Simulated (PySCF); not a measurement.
CH2F2, triplet, at the geometry of the source list (a higher spin typed on purpose: for a closed-shell molecule this is an excited state). Base run: PBE/cc-pVDZ (PySCF).

The PySCF input:
```python
from pyscf import gto, scf, dft

mol = gto.Mole()
mol.atom = '''
    F    -1.066300   -0.744400   -0.067500
    C    -0.002300    0.074600    0.008200
    F     1.109400   -0.676100   -0.088800
    H    -0.008300    0.572800    0.987100
    H    -0.032500    0.773100   -0.839000
'''
mol.basis = 'cc-pvdz'
mol.charge = 0
mol.spin = 2
mol.verbose = 5
mol.build()

mf = dft.UKS(mol)
mf.xc = 'pbe'
mf.kernel()
mf.analyze()
```

Each row names what was changed in the base input (with any setting that the change needs).

```
change                                                                                         basis functions      E (Eh)  HOMO (eV)  dipole (D)
---------------------------------------------------------------------------------------------  ---------------  ----------  ---------  ----------
base                                                                                                        52  -238.41685      -0.13        1.24
basis = jorge-DZP-DKH; relativity = spin-free X2C; nucleus = Gaussian (with mol.nucmod = 'G')               55  -238.65691      -0.45        0.74
basis = cc-pVTZ-DK; relativity = spin-free X2C; nucleus = Gaussian (with mol.nucmod = 'G')                 118  -238.70766      -0.87        1.11
basis = x2c-SVPall; relativity = spin-free X2C                                                              52  -238.41226      -0.12        1.19
basis = jorge-DZP-DKH; relativity = none                                                                    55  -238.45448      -0.45        0.73
basis = cc-pVTZ-DK; relativity = none                                                                      118  -238.50214      -0.87        1.11
basis = jorge-DZP-DKH; relativity = spin-free X2C                                                           55  -238.65696      -0.45        0.74
basis = x2c-SVPall; relativity = none                                                                       52  -238.21758      -0.12        1.18
basis = cc-pVTZ-DK; relativity = spin-free X2C                                                             118  -238.70771      -0.87        1.11
basis = x2c-SVPall; relativity = spin-free X2C; nucleus = Gaussian (with mol.nucmod = 'G')                  52  -238.41222      -0.12        1.19
```

Total energies compare only within one method and basis.

Open shells are given as the SCF converged; they aren't shown to be the lowest states, and a large step between rows can be another state.

Basis sets contracted for a relativistic Hamiltonian are a mismatch without it, so the rows without relativity aren't non-relativistic limits. No row has spin-orbit coupling; sets with core potentials leave out the core electrons.
